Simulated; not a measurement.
C5H7F can be A, `FC1=CCCC1`, or B, `CC1=C(F)CC1`.

Computed with an electronic-structure code on PBE0-D4/def2-TZVP structures; ΔE is electronic, products minus reactants. CBS: MP2 limit from def2 TZ/QZ plus the TZ coupled-cluster correction, frozen cores. Functionals use def2-TZVPP. B3LYP here is the variant with VWN-RPA as its local correlation; programs differ in this.

(1) Which is lower in electronic energy at CCSD(T)/CBS, and by how much? (An estimate is asked.)

(2) Give E(B) − E(A) in kcal/mol with B3LYP-D4, CCSD(T)/def2-TZVPP, B3LYP, CCSD/def2-TZVPP, BLYP-D4, ωB97M-V, MP2/def2-TZVPP. (Best estimate.)

(3) Does the order hold for the free energy at 298.15 K (harmonic terms from PBE0-D4)? (An estimate is asked.)

Largest T1 diagnostic: 0.011.

## Answers

(1) The program gave: A, by 19.2 kcal/mol.

(2) The calculation gave: B3LYP-D4 18.4, CCSD(T)/def2-TZVPP 19.2, B3LYP 17.8, CCSD/def2-TZVPP 19.6, BLYP-D4 17.3, ωB97M-V 19.0, MP2/def2-TZVPP 18.7. None reverses the order clearly.

(3) Computed: Yes: G(B) − G(A) = +17.4 kcal/mol.

From r2SCAN to r2SCAN0 (25 % exact exchange), in def2-TZVPP and without D4, E(B) − E(A) moves by +0.7 kcal/mol. Leaving LDA and LC-ωPBE aside and taking each functional with its dispersion term where it has one, the values, not all of them listed here, spread over 3.3 kcal/mol, from PBE-D4 to BHLYP-D4. LDA lies +2.1 kcal/mol from PBE without D4.

Wall times of runs on species here (13 atoms): BLYP-D4/def2-TZVPP single point (2 runs), 1.4 to 2.8 s each; PBE0-D4/def2-TZVPP single point (2 runs), 3.1 to 3.6 s each; wB97M-V/def2-TZVPP single point (2 runs), 13 to 15 s each; CCSD(T)/def2-TZVPP single point (2 runs), 5.1 to 6.4 min each. They ran on 4 threads of Arm Neoverse V1 (where recorded). Some hosts were shared with other jobs. The program was a development build.
